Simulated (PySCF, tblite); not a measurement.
# C3H7 radical: changes of charge, EPR parameters, electronic excitations, NMR shifts

Aim: compute the changes of charge, EPR parameters, electronic excitations, NMR shifts of C3H7 radical (`C[CH]C`).

Programs: tblite 0.8.0 and PySCF 2.14.0, with routines of our own; each step states its level. All values are computed. Atoms count from 0.

## Step 1: The system as given

10 atoms, charge 0, multiplicity 2; geometry from: start built from the parent or by distance geometry.

## Step 2: Optimising the geometry with GFN2-xTB

Job settings and geometry (Å):

```
{"job": {"kind": "relax", "xc": "GFN2-xTB", "basis": "xTB"}, "charge": 0, "multiplicity": 2}
C      1.251900     0.204200     0.128400
C      0.014300    -0.148100    -0.687200
C     -1.264700     0.026400     0.051900
H      1.817700    -0.675100     0.414700
H      1.040800     0.786100     1.053400
H      1.884300     0.841400    -0.518200
H      0.090600    -1.173600    -1.067600
H     -1.643800    -0.968700     0.348900
H     -1.992600     0.438200    -0.703900
H     -1.180700     0.678500     0.934600
```

Started as:

```console
$ OMP_NUM_THREADS=1 python redox_run.py task.json out
```

This one command runs all jobs of the session in turn.

The log of the run:

```text
step      E/eV     max force
  0    -269.17168    2.680
  1    -269.31787    1.700
  2    -269.42123    0.691
  3    -269.46052    0.487
  4    -269.49053    0.523
  5    -269.51724    0.473
  6    -269.53840    0.404
  7    -269.55414    0.384
  8    -269.56911    0.266
  9    -269.57934    0.222
 10    -269.58633    0.216
 11    -269.59177    0.211
 12    -269.59673    0.188
 13    -269.60094    0.158
 14    -269.60314    0.104
 15    -269.60401    0.072
 16    -269.60462    0.057
 17    -269.60502    0.050
 18    -269.60519    0.037
 19    -269.60526    0.036
 20    -269.60529    0.018
 21    -269.60532    0.014
 22    -269.60533    0.010
 23    -269.56619    0.724
 24    -269.59273    0.375
 25    -269.60460    0.247
 26    -269.60618    0.127
 27    -269.60689    0.043
 28    -269.60703    0.037
 29    -269.60726    0.023
 30    -269.60729    0.016
 31    -269.60733    0.024
 32    -269.60736    0.022
 33    -269.60738    0.011
 34    -269.60739    0.010
```

Relaxation path: (not every step is listed) (the energy doesn't fall at every step)

```tsv
step	energy from step 0 (eV)	largest force (eV/Å)
0	0.0000	2.6803
1	-0.1462	1.6999
2	-0.2495	0.6912
3	-0.2888	0.4873
4	-0.3188	0.5231
5	-0.3456	0.4732
6	-0.3667	0.4040
7	-0.3825	0.3837
8	-0.3974	0.2657
10	-0.4146	0.2155
12	-0.4250	0.1881
14	-0.4315	0.1043
16	-0.4329	0.0574
18	-0.4335	0.0370
20	-0.4336	0.0177
22	-0.4337	0.0099
24	-0.4211	0.3747
26	-0.4345	0.1271
28	-0.4354	0.0368
29	-0.4356	0.0235
30	-0.4356	0.0162
31	-0.4357	0.0240
32	-0.4357	0.0217
33	-0.4357	0.0112
34	-0.4357	0.0099
```

Distances of close pairs at the start and the end, largest changes first:

```tsv
bond	before (Å)	after (Å)	change (Å)
C0–C1	1.523	1.477	-0.046
C2–H8	1.127	1.098	-0.030
C0–H4	1.113	1.089	-0.025
C1–H6	1.096	1.077	-0.019
C2–H9	1.101	1.088	-0.013
C2–H7	1.106	1.093	-0.012
C1–C2	1.487	1.477	-0.010
C0–H5	1.106	1.098	-0.008
```

The end geometry stands in the next job.

## Step 3: Harmonic vibrations with GFN2-xTB

Job settings and geometry (Å):

```
{"job": {"kind": "ir", "xc": "GFN2-xTB", "basis": "xTB"}, "charge": 0, "multiplicity": 2}
C      1.281505     0.211280     0.128466
C      0.046355    -0.401977    -0.400764
C     -1.300783     0.008184     0.045745
H      2.067646    -0.535954     0.255550
H      1.097018     0.696239     1.085347
H      1.681915     0.970573    -0.556725
H      0.125159    -1.077640    -1.235857
H     -1.939144    -0.861838     0.220366
H     -1.809754     0.616513    -0.712983
H     -1.246946     0.592724     0.961865
```

The log of the run:

```text
mode    cm-1     km/mol
  1      22.0      3.95
  2      49.9      0.14
  3     402.4      2.66
  4     430.6     18.46
  5     938.9      1.84
  6     942.8      3.67
  7     959.1      0.01
  8    1019.6      3.87
  9    1165.2      9.55
 10    1181.4      3.38
 11    1349.2     39.39
 12    1392.9     10.47
 13    1407.4      1.17
 14    1461.5      0.20
 15    1469.9      6.92
 16    1486.2      1.75
 17    1488.3      2.57
 18    2865.9     34.09
 19    2875.6     47.13
 20    2953.6     39.37
 21    2968.5     35.76
 22    3019.7     15.44
 23    3027.4     46.04
 24    3103.8     67.67
ZPE 227.181  H(298)-E 243.846  G(298)-E 154.716 kJ/mol  S 298.94 J/(mol K)
```

Which atoms move in the most intense modes:

```tsv
cm⁻¹	km/mol	atoms
431	18.5	H6 68 %, C1 19 %
1349	39.4	C1 46 %, H6 23 %
2866	34.1	H5 88 %
2876	47.1	H8 85 %
2954	39.4	H7 88 %
2968	35.8	H3 91 %
3027	46.0	H9 86 %
3104	67.7	H6 92 %
```

## Step 4: Relaxing the molecule at PBE0-D3(BJ)/ma-def2-SVP

The job, as its differences from that of step 3:

```diff
@@ -1,2 +1,2 @@
-{"job": {"kind": "ir", "xc": "GFN2-xTB", "basis": "xTB"}, "charge": 0, "multiplicity": 2}
+{"job": {"xc": "PBE0", "basis": "ma-def2-SVP", "d3": "d3bj", "grid": 1, "kind": "geom"}, "charge": 0, "multiplicity": 2}
 C      1.281505     0.211280     0.128466
```

The log of the run:

```text
step   0  E = -118.24555341  max force = 0.010439
step   1  E = -118.24686851  max force = 0.002185
step   2  E = -118.24711835  max force = 0.001273
step   3  E = -118.24730643  max force = 0.007032
step   4  E = -118.24751245  max force = 0.001697
step   5  E = -118.24756554  max force = 0.000610
step   6  E = -118.24759460  max force = 0.000371
step   7  E = -118.24759790  max force = 0.000186
optimisation converged
```

Run time: 25 s. Hardware: 1 thread of Arm Neoverse V1, shared host.

Along the way:

```tsv
step	energy from step 0 (eV)	largest force component (eV/Å)
0	0.0000	0.5368
1	-0.0358	0.1124
2	-0.0426	0.0655
3	-0.0477	0.3616
4	-0.0533	0.0873
5	-0.0548	0.0314
6	-0.0555	0.0191
7	-0.0556	0.0096
```

Close pairs (by a distance rule), those that changed most:

```tsv
bond	before (Å)	after (Å)	change (Å)
C1–H6	1.077	1.095	+0.018
C2–H9	1.088	1.104	+0.016
C0–H4	1.089	1.105	+0.016
C2–H8	1.098	1.110	+0.013
C0–H5	1.098	1.110	+0.012
C0–H3	1.092	1.100	+0.008
C0–C1	1.477	1.485	+0.007
C1–C2	1.477	1.485	+0.007
```

The next job starts from the end point, and lists it.

```tsv
at the end point	value
point group (found at 0.08 Å tolerance)	Cs
rotational constants (GHz, main isotopes)	37.292, 8.360, 7.471
dipole moment (D)	0.27
⟨S²⟩	0.755
```

## Step 5: Harmonic vibrations (C3H7 radical): PBE0-D3(BJ)/ma-def2-SVP

Job settings and geometry (Å):

```
{"job": {"xc": "PBE0", "basis": "ma-def2-SVP", "d3": "d3bj", "grid": 2, "kind": "hessian"}, "charge": 0, "multiplicity": 2}
C      1.278338     0.232890     0.075421
C      0.050599    -0.539776    -0.240031
C     -1.297213     0.018880     0.034645
H      2.187733    -0.381342    -0.002477
H      1.240502     0.659166     1.093722
H      1.413541     1.095818    -0.610062
H      0.133859    -1.422317    -0.882700
H     -2.088133    -0.740609    -0.055146
H     -1.557631     0.838061    -0.668298
H     -1.357889     0.457819     1.046259
```

The log of the run:

```text
coarse grid: 7600 points
cycle   1  E = -118.2032448834  dE = -1.362e-02  |g| = 2.019e-01  |ddm| = 2.095e+00
cycle   2  E = -118.2037822244  dE = -5.373e-04  |g| = 2.145e-01  |ddm| = 4.451e-01
cycle   3  E = -118.2293572430  dE = -2.558e-02  |g| = 1.465e-02  |ddm| = 2.404e-01
cycle   4  E = -118.2295381516  dE = -1.809e-04  |g| = 8.672e-03  |ddm| = 3.239e-02
cycle   5  E = -118.2295827348  dE = -4.458e-05  |g| = 2.658e-03  |ddm| = 1.379e-02
cycle   6  E = -118.2295882993  dE = -5.565e-06  |g| = 8.932e-04  |ddm| = 4.388e-03
final grid: 71232 points
cycle   7  E = -118.2475996031  dE = -1.399e-05  |g| = 4.124e-03  |ddm| = 1.997e-02
cycle   8  E = -118.2475977958  dE =  1.807e-06  |g| = 4.558e-03  |ddm| = 8.331e-03
cycle   9  E = -118.2476089342  dE = -1.114e-05  |g| = 1.268e-04  |ddm| = 4.348e-03
cycle  10  E = -118.2476089460  dE = -1.183e-08  |g| = 8.998e-05  |ddm| = 2.747e-04
cycle  11  E = -118.2476089519  dE = -5.889e-09  |g| = 2.494e-05  |ddm| = 1.443e-04
cycle  12  E = -118.2476089526  dE = -7.163e-10  |g| = 4.958e-06  |ddm| = 6.007e-05
cycle  13  E = -118.2476089527  dE = -2.967e-11  |g| = 1.193e-06  |ddm| = 1.493e-05
converged SCF energy = -118.2476089527

mode    cm-1
  1     107.4
  2     122.7
  3     361.9
  4     403.2
  5     909.3
  6     923.8
  7     928.4
  8    1012.6
  9    1168.3
 10    1169.1
 11    1342.7
 12    1386.6
 13    1411.8
 14    1442.1
 15    1449.4
 16    1450.8
 17    1461.4
 18    2980.0
 19    2984.1
 20    3068.6
 21    3070.3
 22    3143.9
 23    3145.7
 24    3198.5
ZPE 231.135  H(298)-E 247.191  G(298)-E 160.073 kJ/mol  S 292.20 J/(mol K)
```

It took 5.3 min on 1 thread of Arm Neoverse V1, shared host; peak memory 1.5 GiB.

Zero-point energy 231.13 kJ/mol (xTB gave 227.18).

## Step 6: Single point (C₃H₇ radical): wB97X-D3(BJ)/ma-def2-TZVP

Geometry: PBE0-D3(BJ)/ma-def2-SVP.

The job, as its differences from that of step 5:

```diff
@@ -1,2 +1,2 @@
-{"job": {"xc": "PBE0", "basis": "ma-def2-SVP", "d3": "d3bj", "grid": 2, "kind": "hessian"}, "charge": 0, "multiplicity": 2}
+{"job": {"kind": "sp", "xc": "wB97X", "basis": "ma-def2-TZVP", "d3": "d3bj", "grid": 2}, "charge": 0, "multiplicity": 2}
 C      1.278338     0.232890     0.075421
```

The log of the run:

```text
coarse grid: 7600 points
cycle   1  E = -118.5844162451  dE =  1.030e-01  |g| = 1.256e-01  |ddm| = 1.452e+00
cycle   2  E = -118.5946803115  dE = -1.026e-02  |g| = 5.389e-02  |ddm| = 1.482e-01
cycle   3  E = -118.5963366290  dE = -1.656e-03  |g| = 2.237e-02  |ddm| = 6.689e-02
cycle   4  E = -118.5967319287  dE = -3.953e-04  |g| = 4.132e-03  |ddm| = 2.672e-02
cycle   5  E = -118.5967652804  dE = -3.335e-05  |g| = 1.519e-03  |ddm| = 1.352e-02
cycle   6  E = -118.5967685523  dE = -3.272e-06  |g| = 5.032e-04  |ddm| = 4.382e-03
final grid: 71232 points
cycle   7  E = -118.5868643006  dE = -2.871e-05  |g| = 1.604e-03  |ddm| = 1.941e-02
cycle   8  E = -118.5868653434  dE = -1.043e-06  |g| = 9.694e-04  |ddm| = 2.629e-03
cycle   9  E = -118.5868657841  dE = -4.406e-07  |g| = 1.773e-04  |ddm| = 6.880e-04
cycle  10  E = -118.5868658262  dE = -4.218e-08  |g| = 5.632e-05  |ddm| = 7.273e-04
cycle  11  E = -118.5868658325  dE = -6.238e-09  |g| = 1.709e-05  |ddm| = 3.836e-04
converged SCF energy = -118.5868658325
```

Wall time 9.1 s (1 thread of Arm Neoverse V1, shared host); peak memory 0.57 GiB.

## Step 7: Single point (C3H7+): wB97X-D3(BJ)/ma-def2-TZVP

Geometry: PBE0-D3(BJ)/ma-def2-SVP, that of another charge or spin state.

The job, as its differences from that of step 6:

```diff
@@ -1,2 +1,2 @@
-{"job": {"kind": "sp", "xc": "wB97X", "basis": "ma-def2-TZVP", "d3": "d3bj", "grid": 2}, "charge": 0, "multiplicity": 2}
+{"job": {"kind": "sp", "xc": "wB97X", "basis": "ma-def2-TZVP", "d3": "d3bj", "grid": 2}, "charge": 1, "multiplicity": 1}
 C      1.278338     0.232890     0.075421
```

The log of the run:

```text
coarse grid: 7600 points
cycle   1  E = -118.2638519939  dE =  4.236e-01  |g| = 3.973e-01  |ddm| = 1.917e+00
cycle   2  E = -118.2924188885  dE = -2.857e-02  |g| = 3.001e-01  |ddm| = 4.682e-01
cycle   3  E = -118.3139147794  dE = -2.150e-02  |g| = 2.848e-02  |ddm| = 1.748e-01
cycle   4  E = -118.3141667361  dE = -2.520e-04  |g| = 1.109e-02  |ddm| = 5.133e-02
cycle   5  E = -118.3141999727  dE = -3.324e-05  |g| = 2.526e-03  |ddm| = 9.524e-03
cycle   6  E = -118.3142030276  dE = -3.055e-06  |g| = 6.067e-04  |ddm| = 4.854e-03
final grid: 71232 points
cycle   7  E = -118.3040165020  dE = -2.852e-05  |g| = 2.014e-03  |ddm| = 2.559e-02
cycle   8  E = -118.3040172630  dE = -7.609e-07  |g| = 1.073e-03  |ddm| = 2.331e-03
cycle   9  E = -118.3040175122  dE = -2.492e-07  |g| = 1.628e-04  |ddm| = 6.951e-04
cycle  10  E = -118.3040175226  dE = -1.041e-08  |g| = 4.044e-05  |ddm| = 2.240e-04
cycle  11  E = -118.3040175232  dE = -6.409e-10  |g| = 1.482e-05  |ddm| = 4.683e-05
converged SCF energy = -118.3040175232
```

Run time: 4.7 s. Hardware: 1 thread of Arm Neoverse V1, shared host; peak memory 0.56 GiB.

## Step 8: Geometry optimisation at PBE0-D3(BJ)/ma-def2-SVP

This step treats C3H7+, `C[CH+]C`.

Job settings and geometry (Å):

```
{"job": {"xc": "PBE0", "basis": "ma-def2-SVP", "d3": "d3bj", "grid": 1, "kind": "geom"}, "charge": 1, "multiplicity": 1}
C      1.253292     0.217187     0.136578
C      0.030557    -0.245154    -0.426752
C     -1.268863     0.015179     0.092757
H      1.940891    -0.629096     0.286884
H      1.142120     0.799177     1.048600
H      1.812530     0.785465    -0.623575
H      0.094976    -0.847509    -1.331169
H     -1.788172    -0.938929     0.274262
H     -1.910834     0.435106    -0.696378
H     -1.285026     0.636474     0.985071
```

The log of the run:

```text
step   0  E = -117.97279883  max force = 0.008460
step   1  E = -117.97401180  max force = 0.001201
step   2  E = -117.97403142  max force = 0.000221
step   3  E = -117.97403689  max force = 0.000253
optimisation converged
```

It took 7.3 s on 1 thread of Arm Neoverse V1, shared host.

Along the way:

```tsv
step	energy from step 0 (eV)	largest force component (eV/Å)
0	0.0000	0.4350
1	-0.0330	0.0618
2	-0.0335	0.0114
3	-0.0337	0.0130
```

Close pairs (by a distance rule), those that changed most:

```tsv
bond	before (Å)	after (Å)	change (Å)
C1–H6	1.089	1.103	+0.014
C2–H7	1.101	1.115	+0.014
C0–H5	1.102	1.116	+0.014
C2–H8	1.101	1.113	+0.012
C0–H3	1.101	1.112	+0.012
C1–C2	1.423	1.433	+0.009
C0–C1	1.423	1.433	+0.009
C2–H9	1.087	1.096	+0.008
```

The end geometry stands in the next job.

```tsv
at the end point	value
point group (found at 0.08 Å tolerance)	C2
rotational constants (GHz, main isotopes)	41.520, 8.466, 7.657
```

## Step 9: Harmonic vibrations (C3H7+, C[CH+]C): PBE0-D3(BJ)/ma-def2-SVP

Job settings and geometry (Å):

```
{"job": {"xc": "PBE0", "basis": "ma-def2-SVP", "d3": "d3bj", "grid": 2, "kind": "hessian"}, "charge": 1, "multiplicity": 1}
C      1.269716     0.210198     0.160003
C      0.028112    -0.230717    -0.402241
C     -1.287828     0.040395     0.094647
H      1.942636    -0.669101     0.267486
H      1.200483     0.799608     1.080983
H      1.806209     0.767013    -0.644070
H      0.092154    -0.844264    -1.316314
H     -1.781792    -0.947169     0.252522
H     -1.907626     0.434374    -0.741048
H     -1.345811     0.668283     0.990639
```

The log of the run:

```text
coarse grid: 7600 points
cycle   1  E = -117.9325151830  dE =  3.689e-01  |g| = 3.022e-01  |ddm| = 2.905e+00
cycle   2  E = -117.9218246364  dE =  1.069e-02  |g| = 3.729e-01  |ddm| = 6.536e-01
cycle   3  E = -117.9570125465  dE = -3.519e-02  |g| = 2.606e-02  |ddm| = 3.360e-01
cycle   4  E = -117.9571635998  dE = -1.511e-04  |g| = 1.201e-02  |ddm| = 3.847e-02
cycle   5  E = -117.9572024731  dE = -3.887e-05  |g| = 1.464e-03  |ddm| = 1.418e-02
cycle   6  E = -117.9572030633  dE = -5.902e-07  |g| = 3.045e-04  |ddm| = 1.976e-03
final grid: 71232 points
cycle   7  E = -117.9740403913  dE = -1.424e-05  |g| = 5.179e-03  |ddm| = 2.178e-02
cycle   8  E = -117.9740405780  dE = -1.867e-07  |g| = 5.157e-03  |ddm| = 9.708e-03
cycle   9  E = -117.9740476984  dE = -7.120e-06  |g| = 2.175e-04  |ddm| = 4.868e-03
cycle  10  E = -117.9740477091  dE = -1.063e-08  |g| = 9.090e-05  |ddm| = 3.168e-04
cycle  11  E = -117.9740477111  dE = -2.067e-09  |g| = 1.588e-05  |ddm| = 8.900e-05
cycle  12  E = -117.9740477112  dE = -6.588e-11  |g| = 1.704e-06  |ddm| = 2.160e-05
converged SCF energy = -117.9740477112

mode    cm-1
  1    -136.8
  2      40.5
  3     422.0
  4     616.4
  5     832.5
  6     890.7
  7     895.8
  8    1110.6
  9    1179.4
 10    1209.8
 11    1243.8
 12    1297.4
 13    1345.4
 14    1350.8
 15    1395.2
 16    1445.6
 17    1568.9
 18    2970.1
 19    2984.2
 20    3023.6
 21    3024.2
 22    3158.6
 23    3216.4
 24    3219.3
ZPE 230.749  H(298)-E 246.600  G(298)-E 163.265 kJ/mol  S 279.51 J/(mol K)
```

Wall time 2.5 min (1 thread of Arm Neoverse V1, shared host); peak memory 1.3 GiB.

Zero-point energy 230.75 kJ/mol (xTB gave 223.88). The log holds an imaginary mode, so this geometry is no minimum and the value is not that of one.

## Step 10: Optimising the geometry at PBE0-D3(BJ)/ma-def2-SVP

This step treats C3H7+, `C[CH+]C`.

Job settings and geometry (Å):

```
{"job": {"xc": "PBE0", "basis": "ma-def2-SVP", "d3": "d3bj", "grid": 1, "kind": "geom"}, "charge": 1, "multiplicity": 1}
C      1.270141     0.191363     0.172345
C      0.028190    -0.231359    -0.403199
C     -1.288183     0.058958     0.081883
H      2.025985    -0.632327     0.160693
H      1.203004     0.721779     1.131506
H      1.703925     0.874137    -0.620353
H      0.092194    -0.844916    -1.317274
H     -1.689717    -0.959983     0.369971
H     -1.982853     0.316474    -0.755552
H     -1.348046     0.744456     0.937640
```

The log of the run:

```text
step   0  E = -117.97393628  max force = 0.005945
step   1  E = -117.96998009  max force = 0.028722
step   2  E = -117.97330954  max force = 0.012536
step   3  E = -117.97409272  max force = 0.002663
step   4  E = -117.97402565  max force = 0.003625
step   5  E = -117.97415165  max force = 0.000757
step   6  E = -117.97416779  max force = 0.000610
step   7  E = -117.97419798  max force = 0.000938
step   8  E = -117.97424900  max force = 0.001745
step   9  E = -117.97431285  max force = 0.002452
step  10  E = -117.97439018  max force = 0.002007
step  11  E = -117.97445269  max force = 0.000337
step  12  E = -117.97445351  max force = 0.000123
optimisation converged
```

It took 23 s on 1 thread of Arm Neoverse V1, shared host; peak memory 0.45 GiB.

Along the way: (the energy doesn't fall at every step)

```tsv
step	energy from step 0 (eV)	largest force component (eV/Å)
0	0.0000	0.3057
1	0.1077	1.4769
2	0.0171	0.6446
3	-0.0043	0.1369
4	-0.0024	0.1864
5	-0.0059	0.0389
6	-0.0063	0.0314
7	-0.0071	0.0482
8	-0.0085	0.0897
9	-0.0102	0.1261
10	-0.0124	0.1032
11	-0.0141	0.0173
12	-0.0141	0.0063
```

Close pairs (by a distance rule), those that changed most:

```tsv
bond	before (Å)	after (Å)	change (Å)
C2–H8	1.118	1.103	-0.015
C0–H3	1.118	1.103	-0.015
C2–H7	1.132	1.125	-0.007
C0–H5	1.133	1.126	-0.007
C0–C1	1.433	1.432	-0.001
C1–C2	1.433	1.432	-0.001
C2–H9	1.098	1.097	-0.001
C0–H4	1.098	1.097	-0.001
```

The final coordinates are the input of the step that follows.

```tsv
at the end point	value
point group (found at 0.08 Å tolerance)	C2
rotational constants (GHz, main isotopes)	40.860, 8.590, 7.750
```

## Step 11: Harmonic vibrations (C3H7+, C[CH+]C): PBE0-D3(BJ)/ma-def2-SVP

Job settings and geometry (Å):

```
{"job": {"xc": "PBE0", "basis": "ma-def2-SVP", "d3": "d3bj", "grid": 2, "kind": "hessian"}, "charge": 1, "multiplicity": 1}
C      1.257392     0.059351     0.255040
C      0.033936    -0.248481    -0.421798
C     -1.276224     0.174798    -0.029147
H      2.012105    -0.741969     0.192091
H      1.154753     0.512918     1.249081
H      1.673697     0.843175    -0.437329
H      0.107459    -0.869292    -1.330447
H     -1.675795    -0.786159     0.399177
H     -1.954410     0.358217    -0.879062
H     -1.317943     0.936131     0.760120
```

The log of the run:

```text
coarse grid: 7600 points
cycle   1  E = -117.9328002431  dE =  3.724e-01  |g| = 2.999e-01  |ddm| = 2.906e+00
cycle   2  E = -117.9238530042  dE =  8.947e-03  |g| = 3.630e-01  |ddm| = 6.607e-01
cycle   3  E = -117.9570367503  dE = -3.318e-02  |g| = 2.536e-02  |ddm| = 3.288e-01
cycle   4  E = -117.9571901681  dE = -1.534e-04  |g| = 1.045e-02  |ddm| = 3.463e-02
cycle   5  E = -117.9572195402  dE = -2.937e-05  |g| = 1.820e-03  |ddm| = 1.248e-02
cycle   6  E = -117.9572204587  dE = -9.185e-07  |g| = 2.263e-04  |ddm| = 2.000e-03
final grid: 71232 points
cycle   7  E = -117.9744693736  dE = -1.413e-05  |g| = 5.029e-03  |ddm| = 2.059e-02
cycle   8  E = -117.9744696140  dE = -2.405e-07  |g| = 5.006e-03  |ddm| = 9.351e-03
cycle   9  E = -117.9744763302  dE = -6.716e-06  |g| = 1.922e-04  |ddm| = 4.664e-03
cycle  10  E = -117.9744763380  dE = -7.831e-09  |g| = 8.729e-05  |ddm| = 2.820e-04
cycle  11  E = -117.9744763400  dE = -1.918e-09  |g| = 1.572e-05  |ddm| = 8.649e-05
cycle  12  E = -117.9744763400  dE = -6.290e-11  |g| = 1.597e-06  |ddm| = 2.120e-05
converged SCF energy = -117.9744763400

mode    cm-1
  1     166.2
  2     191.2
  3     424.8
  4     588.2
  5     660.9
  6     934.3
  7     956.6
  8    1078.1
  9    1185.1
 10    1237.4
 11    1275.1
 12    1285.9
 13    1326.9
 14    1333.0
 15    1413.2
 16    1461.1
 17    1564.3
 18    2899.6
 19    2914.2
 20    3096.5
 21    3097.4
 22    3157.7
 23    3210.6
 24    3210.9
ZPE 231.294  H(298)-E 246.417  G(298)-E 165.254 kJ/mol  S 272.22 J/(mol K)
```

It took 2 min on 1 thread of Arm Neoverse V1, shared host; peak memory 1.3 GiB.

Zero-point energy 231.29 kJ/mol (xTB gave 223.88).

[end of part 1 of 4]
